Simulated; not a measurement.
CH4O3, singlet: a nudged elastic band.

Input (in.yaml):

```yaml
crystal:
  periodic: [false, false, false]
  atoms:
    - {symbol: H, position_ang: [-0.842975, -0.243039, 0.396417]}
    - {symbol: O, position_ang: [-0.643991, -1.156034, 0.058189]}
    - {symbol: C, position_ang: [0.468710, -1.099437, -0.641101]}
    - {symbol: H, position_ang: [0.737090, -2.087377, -1.040313]}
    - {symbol: O, position_ang: [1.132171, -0.109620, -0.837234]}
    - {symbol: H, position_ang: [0.181918, 1.353741, 0.070169]}
    - {symbol: O, position_ang: [-0.638345, 1.461924, 0.582517]}
    - {symbol: H, position_ang: [-0.394578, 1.879942, 1.411357]}
basis:
  gaussian: {orbitals: def2-SVP}
hamiltonian: {xc: pbe0, dispersion: d4}
neb:
  images: 5
  climbing: true
  max_iterations: 30
  initial_path: idpp
  climb: true
  final_atoms:
    - {symbol: H, position_ang: [-1.052115, 0.502794, 0.714743]}
    - {symbol: O, position_ang: [-0.576757, -1.288037, 0.055398]}
    - {symbol: C, position_ang: [0.416733, -1.135278, -0.613952]}
    - {symbol: H, position_ang: [0.918876, -1.962023, -1.135266]}
    - {symbol: O, position_ang: [1.039390, 0.004768, -0.821096]}
    - {symbol: H, position_ang: [0.549938, 0.717465, -0.331146]}
    - {symbol: O, position_ang: [-0.713240, 1.410279, 0.621636]}
    - {symbol: H, position_ang: [-0.582823, 1.750132, 1.509684]}
```

Command:

```bash
dft run in.yaml --threads 2 --pin off --events-out ev --progress --plain --max-ram 4352MiB
```

Output of the program:

```
Error: YAML parse error: error: line 20 column 3: unknown field `climb`, expected one of images, spring, climbing, order_check, relax_end_points, f_tol, exx_force_gate, max_iterations, max_displacement, density_extrapolation, optimiser, initial_path, freeze_fraction, magnetization_jump, magnetization_bend, levels_near_fermi, parallel_images, constraints, final_atoms
  --> <input>:20:3
   |
18 |   max_iterations: 30
19 |   initial_path: idpp
20 |   climb: true
   |   ^ unknown field `climb`, expected one of images, spring, climbing, order_check, relax_end_points, f_tol, exx_force_gate, max_iterations, max_displacement, density_extrapolation, optimiser, initial_path, freeze_fraction, magnetization_jump, magnetization_bend, levels_near_fermi, parallel_images, constraints, final_atoms
21 |   final_atoms:
22 |     - {symbol: H, position_ang: [-1.052115, 0.502794, 0.714743]}
   |
```

The run took about 0.05 s on 2 CPU threads (shared host).


The program refused the input. The block holds a key that the program does not know.